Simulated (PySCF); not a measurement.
Isomers of [C5H14P]+.

All values: PBE0/pcSseg-1 (PySCF) at GFN2-xTB geometries, gas phase, one conformer each.

(1) Rank by HOMO energy, highest first.
A. `C[PH2+]C(C)(C)C`
B. `[CH3:1][CH2:2][CH2:3][CH2:4][PH2+:5][CH3:6]` (charge +1) with C1–C2–C3–C4 -175°, C2–C3–C4–P5 -52°, C3–C4–P5–C6 -164°
C. `[CH3:1][CH2:2][CH2:3][PH2+:4][CH2:5][CH3:6]` (charge +1) with C1–C2–C3–P4 -55°, C2–C3–P4–C5 -163°, C3–P4–C5–C6 -179°

(2) Rank by the highest IAO charge on any atom, lowest value first.
A. `[CH3:1][CH2:2][CH2:3][CH2:4][PH2+:5][CH3:6]` (charge +1) with C1–C2–C3–C4 -175°, C2–C3–C4–P5 -52°, C3–C4–P5–C6 -164°
B. `[CH3:1][CH2:2][CH2:3][PH+:4]([CH3:5])[CH3:6]` (charge +1) with C1–C2–C3–P4 -56°, C2–C3–P4–C5 -52°
C. `C[PH2+]C(C)(C)C`
D. `[CH3:1][CH2:2][CH2:3][PH2+:4][CH2:5][CH3:6]` (charge +1) with C1–C2–C3–P4 -55°, C2–C3–P4–C5 -163°, C3–P4–C5–C6 -179°

## Answers

(1) B (-13.20 eV), C (-13.78 eV), A (-13.90 eV).

(2) C (+0.893 e), D (+0.909 e), A (+0.926 e), B (+1.075 e).

All values together:

| SMILES | HOMO (eV) | LUMO (eV) | lowest IAO charge (e) | highest IAO charge (e) | lowest Hirshfeld charge (e) | highest Hirshfeld charge (e) |
| --- | --- | --- | --- | --- | --- | --- |
| CCC[PH2+]CC | -13.78 | -4.28 | -0.458 (C) | +0.909 (P) | -0.107 (C) | +0.475 (P) |
| CCC[PH+](C)C | -13.68 | -3.77 | -0.641 (C) | +1.075 (P) | -0.119 (C) | +0.486 (P) |
| C[PH2+]C(C)(C)C | -13.90 | -4.26 | -0.636 (C) | +0.893 (P) | -0.111 (C) | +0.469 (P) |
| CCCC[PH2+]C | -13.20 | -4.31 | -0.637 (C) | +0.926 (P) | -0.112 (C) | +0.486 (P) |
| CC[C@H](C)[PH2+]C | -13.83 | -4.23 | -0.636 (C) | +0.903 (P) | -0.110 (C) | +0.474 (P) |

Conformers: `[CH3:1][CH2:2][CH2:3][PH2+:4][CH2:5][CH3:6]` (charge +1) with C1–C2–C3–P4 -55°, C2–C3–P4–C5 -163°, C3–P4–C5–C6 -179°; `[CH3:1][CH2:2][CH2:3][PH+:4]([CH3:5])[CH3:6]` (charge +1) with C1–C2–C3–P4 -56°, C2–C3–P4–C5 -52°; `[CH3:1][CH2:2][CH2:3][CH2:4][PH2+:5][CH3:6]` (charge +1) with C1–C2–C3–C4 -175°, C2–C3–C4–P5 -52°, C3–C4–P5–C6 -164°; `[CH3:1][CH2:2][C@H:3]([CH3:4])[PH2+:5][CH3:6]` (charge +1) with C1–C2–C3–C4 177°, C2–C3–P5–C6 54°.

Time and hardware: 5 timed runs behind this (PBE0/pcSseg-1 NMR shielding; inputs of 20 atoms) took 20 to 95 s of wall time each (median 28 s), on one thread of Arm Neoverse N1 or Arm Neoverse V2 (where recorded). Some hosts were shared with other jobs.
